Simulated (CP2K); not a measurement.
**N2H4 (hydrazine) at GFN1-xTB**

What is the energy change on altering one bond length of N2H4 (hydrazine) at GFN1-xTB? 

The results are computed with CP2K 2026.2.

1 further run of the same task is left out (it didn't finish).

### Step 1. The molecule

N2H4 has 6 atoms, charge 0, and is taken as a singlet. SMILES: `NN`. The shape is that of a PBE0-D4/def2-TZVP optimisation. This is one conformer, not always the lowest.

Bond lengths: N1–N2 1.415 Å, N1–H3 1.014 Å, N1–H4 1.011 Å, N2–H5 1.014 Å, N2–H6 1.011 Å. Angles: N1–N2–H5 112.7°, N1–N2–H6 108.2°, N2–N1–H3 112.7°, N2–N1–H4 108.2°, H5–N2–H6 108.3°, H3–N1–H4 108.3°.

### Step 2. The energy at GFN1-xTB

File job.inp:

```
&GLOBAL
  PROJECT job
  RUN_TYPE ENERGY
  PRINT_LEVEL MEDIUM
&END

&FORCE_EVAL
  METHOD Quickstep
  &DFT
    &QS
      METHOD XTB
      EPS_DEFAULT 1.0E-10
      &XTB
        GFN_TYPE TBLITE
        &TBLITE
          METHOD GFN1
        &END
        CHECK_ATOMIC_CHARGES F
      &END
    &END
    &POISSON
      PERIODIC NONE
      POISSON_SOLVER ANALYTIC
    &END
    &SCF
      SCF_GUESS ATOMIC
      EPS_SCF 1.0E-06
      MAX_SCF 150
      ADDED_MOS 4
      &DIAGONALIZATION
        ALGORITHM STANDARD
      &END
      &MIXING
        METHOD DIRECT_P_MIXING
        ALPHA 0.4
      &END
    &END
    &PRINT
      &MOMENTS
        PERIODIC F
        REFERENCE COM
        MAX_MOMENT 1
      &END
      &MO ON
        ENERGIES T
        OCCUPATION_NUMBERS T
        NDIGITS 6
        &EACH
          QS_SCF 0
        &END
        ADD_LAST NUMERIC
      &END
      &HIRSHFELD OFF
      &END
    &END
  &END
  &SUBSYS
    &CELL
      ABC 11.5 12.5 11.6
      PERIODIC NONE
    &END
    &COORD
      N      5.929350     5.672050     5.887200
      N      6.511750     6.957550     5.781200
      H      4.988250     5.636150     5.510800
      H      6.503150     5.021550     5.368600
      H      6.168350     7.478450     4.981600
      H      6.285950     7.476650     6.618400
    &END
  &END
&END
```

Launch:

```sh
$ OMP_NUM_THREADS=1 cp2k.psmp -i job.inp > job.out 2>&1
```

The log of the run, shortened:

```text
CP2K| version string:                                       CP2K version 2026.2
[...]
 GLOBAL| Method name                                                        CP2K
[...]
 GLOBAL| Run type                                                         ENERGY
[...]
                             - Atoms:                                          6
[...]
                             - Spherical basis functions:                     16
[...]
 Number of electrons:                                                         14
[...]
  *** SCF run converged in     7 steps ***
[...]
  Fermi energy:                                                -0.13752863366066
[...]
 TB_DIPOLE| Moment [Debye]         -0.79858357       0.30152796      -0.73113775
 TB_DIPOLE| Derivative [a.u.]       0.00000000       0.00000000       0.00000000
[...]
 ENERGY| Total FORCE_EVAL ( QS ) energy [hartree]             -8.528911508340316
[...]
```

It took 0.26 s on 1 thread of Arm Neoverse V1, shared host.

### Step 3. The distorted shape at the same level

File qs.inp:

```
&GLOBAL
  PROJECT qs
  RUN_TYPE ENERGY
  PRINT_LEVEL MEDIUM
&END GLOBAL
&FORCE_EVAL
  METHOD QS
  &DFT
    ! Quickstep
    &QS
      METHOD XTB
      EPS_DEFAULT 1.0E-10
      &XTB
        GFN_TYPE TBLITE
        &TBLITE
          METHOD GFN1
        &END TBLITE
        CHECK_ATOMIC_CHARGES F
      &END XTB
    &END QS
    &POISSON
      PERIODIC NONE
      POISSON_SOLVER ANALYTIC
    &END POISSON
    &SCF
      SCF_GUESS ATOMIC
      EPS_SCF 1.0E-06
      MAX_SCF 150
      ADDED_MOS 4
      &DIAGONALIZATION
        ALGORITHM STANDARD
      &END DIAGONALIZATION
      &MIXING
        METHOD DIRECT_P_MIXING
        ALPHA 0.4
      &END MIXING
    &END SCF
    ! extra output
    &PRINT
      &MOMENTS
        PERIODIC F
        REFERENCE COM
        MAX_MOMENT 1
      &END MOMENTS
      &MO ON
        ENERGIES T
        OCCUPATION_NUMBERS T
        NDIGITS 6
        &EACH
          QS_SCF 0
        &END EACH
        ADD_LAST NUMERIC
      &END MO
      &HIRSHFELD OFF
      &END HIRSHFELD
    &END PRINT
  &END DFT
  &SUBSYS
    &CELL
      ABC 11.7 12.7 11.6
      PERIODIC NONE
    &END CELL
    &COORD
      N      5.947580     5.869625     5.887200
      N      6.529980     7.155125     5.781200
      H      5.006480     5.833725     5.510800
      H      6.693520     5.023975     5.213020
      H      6.186580     7.676025     4.981600
      H      6.304180     7.674225     6.618400
    &END COORD
  &END SUBSYS
&END FORCE_EVAL
```

Launch:

```sh
$ OMP_NUM_THREADS=1 cp2k.psmp -i qs.inp > qs.out 2>&1
```

The log of the run, shortened:

```text
CP2K| version string:                                       CP2K version 2026.2
[...]
 GLOBAL| Method name                                                        CP2K
[...]
 GLOBAL| Run type                                                         ENERGY
[...]
                             - Atoms:                                          6
[...]
                             - Spherical basis functions:                     16
[...]
 Number of electrons:                                                         14
[...]
  *** SCF run converged in     8 steps ***
[...]
  Fermi energy:                                                -0.17069438576804
[...]
 TB_DIPOLE| Moment [Debye]         -0.84607128       0.41883728      -0.69481441
 TB_DIPOLE| Derivative [a.u.]       0.00000000       0.00000000       0.00000000
[...]
 ENERGY| Total FORCE_EVAL ( QS ) energy [hartree]             -8.491373432310953
[...]
```

It took 0.26 s on 1 thread of Arm Neoverse V1, shared host.

### Step 4. What came out

Level: GFN1-xTB.

```
                                                         quantity        value
                                        first shape: total energy  -8.52891 Eh
           first shape: dipole moment (from atomic charges alone)       1.12 D
                                         first shape: HOMO energy    -10.77 eV
                                         first shape: LUMO energy     -2.82 eV
                                       first shape: HOMO–LUMO gap      7.95 eV
                                    distorted shape: total energy  -8.49137 Eh
       distorted shape: dipole moment (from atomic charges alone)       1.17 D
                                     distorted shape: HOMO energy    -10.84 eV
                                     distorted shape: LUMO energy     -3.73 eV
                                   distorted shape: HOMO–LUMO gap      7.11 eV
energy change with the N1–H4 bond stretched from 1.011 to 1.314 Å     1.021 eV
```

**Reading.** With the N1–H4 bond stretched from 1.011 to 1.314 Å the energy rises by 1.02 eV (24 kcal/mol). The first shape isn't relaxed at this level, so the change isn't measured from a minimum. The dipole (first shape) comes from point charges on the atoms alone, without atomic dipoles, so it is partial. The dipole (distorted shape) comes from point charges on the atoms alone, without atomic dipoles, so it is partial.
